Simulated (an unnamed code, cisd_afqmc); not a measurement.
Species: CH₂F₂, charge 0, singlet. CH2F2 (difluoromethane, SMILES C(F)F).
B3LYP-D3(BJ)/def2-TZVP minimum from the unnamed code:
```
C
F 1 1.3618
F 1 1.3618 2 108.56
H 1 1.0913 2 108.69 3 -118.06
H 1 1.0913 4 113.42 3 -121.01
```
Charge 0, spin multiplicity 1.

Atomisation energy term by term, kcal/mol (programs: unnamed code, cisd_afqmc). Radicals and triplets start from unrestricted determinants; spin-orbit coupling is neglected. Correlated methods leave the cores frozen. Rows without X2C or -DK are non-relativistic. AFQMC is phaseless with a CISD trial state; ± is one standard error, without the phaseless bias. Outlying blocks are dropped, and bars are widened where a walk drifts. Over all cases where full CI ran beside it in this data, AFQMC minus full CI had a median of +0.1 mEh and passed +0.4 mEh in a tenth of the cases. CBS(X,Y): correlation extrapolated as X^-3, Hartree-Fock from the larger set (Q,5: extrapolated as (X+1)exp(-9√X)). A bracket is a step between two methods taken in the basis named. '+ core + X2C': CCSD(T) terms for core correlation (cc-pwCVTZ) and scalar relativity (cc-pVTZ-DK). For partners of very few electrons the exact lower level stands in for a higher one.

```
term                                                basis  kcal/mol
-----------------------  --------------------------------  --------
Hartree-Fock                         CBS(cc-pVQZ,cc-pV5Z)    309.71
CCSD correlation                     CBS(cc-pVQZ,cc-pV5Z)    119.16
(T)                                  CBS(cc-pVQZ,cc-pV5Z)      8.28
CCSDT(Q) - CCSD(T)                                cc-pVTZ      0.00
core correlation                                cc-pwCVTZ      1.14
scalar relativity                         X2C, cc-pVTZ-DK     -0.53
minus zero-point energy  B3LYP-D3(BJ)/def2-TZVP, harmonic    -20.47
sum: D0                                                       417.3
```

The step beyond CCSD(T) by other levels: AFQMC/CISD in cc-pVDZ 0.37 ± 0.16; CCSDT(Q) in cc-pVDZ 0.51; AFQMC/CISD in cc-pVTZ 0.24 ± 0.18 kcal/mol.
